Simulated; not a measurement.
Compare A (`C=CC(C)Cl`) with its isomer B (`CC(C)=CCl`).

Computed with an electronic-structure code on PBE0-D4/def2-TZVP structures; ΔE is electronic, products minus reactants. CBS: MP2 limit from def2 TZ/QZ plus the TZ coupled-cluster correction, frozen cores. Functionals use def2-TZVPP. B3LYP here is the variant with VWN-RPA as its local correlation; programs differ in this. One conformer a species, not always the lowest.

A:

Z-matrix (Å, degrees):
```
C
C 1 1.487
Cl 1 1.809 2 108.6
C 1 1.513 2 113.1 3 -121.1
H 1 1.091 2 110.1 3 114.3
C 2 1.324 1 123.7 3 -117.6
H 2 1.087 1 115.7 3 63.5
H 4 1.093 1 109.4 2 -61.8
H 4 1.091 1 110.8 2 178.1
H 4 1.092 1 110.7 2 57.7
H 6 1.083 2 121.5 1 -178.4
H 6 1.085 2 121.4 1 1.7
```

B:

```xyz
12

C     0.5436    0.7412    1.0447
C     0.0912   -0.0426   -0.1393
C    -1.3273   -0.5179   -0.1197
C     0.8581   -0.3353   -1.1838
Cl    2.5086    0.1378   -1.3566
H     0.4302    0.1480    1.9579
H     1.5831    1.0532    0.9603
H    -0.0796    1.6326    1.1699
H    -1.5074   -1.1566    0.7512
H    -1.5833   -1.0824   -1.0172
H    -2.0160    0.3294   -0.0384
H     0.4990   -0.9074   -2.0292
```

Q: Which is lower in electronic energy at CCSD(T)/CBS, and by how much? (Estimate.)

A: Computed: B, by 8.9 kJ/mol.

Q: Give E(B) − E(A) in kJ/mol with ωB97M-V, B2PLYP, B3LYP-D4, PBE0-D4, MP2/def2-TZVPP, PBE-D4, B3LYP. (An estimate is asked.)

A: The calculation gave: ωB97M-V -11.9, B2PLYP -12.2, B3LYP-D4 -13.2, PBE0-D4 -17.9, MP2/def2-TZVPP -12.2, PBE-D4 -19.5, B3LYP -13.5. None reverses the order clearly.

Largest T1 diagnostic: 0.010.

In def2-TZVPP, CCSD(T) changes the Hartree–Fock value by −6.6 kJ/mol (the triples alone add −0.9 kJ/mol) and MP2 changes it by −9.1 kJ/mol.

Wall-clock times of runs on species here (12 atoms): PBE-D4/def2-TZVPP single point (2 runs), 2.5 to 2.6 s each; PBE0-D4/def2-TZVPP single point (2 runs), 3.1 to 3.2 s each; B97M-V/def2-TZVPP single point, 10 s; wB97M-V/def2-TZVPP single point (2 runs), 11 s each; PBE0-D4/def2-TZVP vibrational analysis, 2.8 min; CCSD(T)/def2-TZVPP single point (2 runs), 2.8 to 3.1 min each. They ran on 4 threads of Arm Neoverse V1 or Arm Neoverse V2. The hosts were shared with other jobs. The program was a development build.
